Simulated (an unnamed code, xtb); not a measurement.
# Isomers of C4H11N in order of energy

6 gas-phase structures of C4H11N, from a drawn sample of its isomers (lower ones may exist). Each was relaxed with GFN2-xTB; where two conformers were screened, the lower at r2SCAN-D4/def2-SVP is listed:

A. `CCCCN`, a singlet
B. `CC(C)CN`, a singlet
C. `CCCNC`, a singlet
D. `CCNCC`, a singlet
E. `CC[C@H](C)N`, a singlet
F. `CC(C)(C)N`, a singlet

Problem. Estimate their order in r2SCAN-D4/def2-SVP energy at these geometries, lowest first.

Solution. Calculated order at r2SCAN-D4/def2-SVP: F (0.0), E (2.7), B (4.1), A (5.4), D (8.3), C (10.0) kcal/mol.

Energies above the lowest of each column, in kcal/mol; the last columns are at PBE-D3(BJ)/def2-SVP geometries:

```csv
structure,GFN2-xTB,HF/STO-3G,r2SCAN-D4/def2-SVP,PBE-D3(BJ)/def2-SVP,CCSD(T)/def2-SVP + ΔMP2/def2-TZVPP
F,0.0,0.0,0.0,0.0,0.0
E,3.2,1.5,2.7,1.8,3.7
B,4.5,2.5,4.1,3.3,4.9
A,5.1,2.6,5.4,4.1,6.6
D,3.3,2.1,8.3,7.2,10.8
C,4.2,3.4,10.0,8.6,12.8
```

Every level run on F puts it lowest or level with the lowest. Flexible structures stand in one conformer each, not always the lowest. ΔMP2 is the change of the MP2 energy from the smaller to the larger basis.

Over these structures GFN2-xTB departs from r2SCAN-D4/def2-SVP by 2.5 kcal/mol on average once a common shift is removed. The r2SCAN-D4/def2-SVP energy: about 1.2 s on a shared host (unnamed code).

Hardware for the timed runs behind this: 2 threads of Intel Xeon 6975P-C (Granite Rapids). The machines were shared, and the unnamed code was a development build.
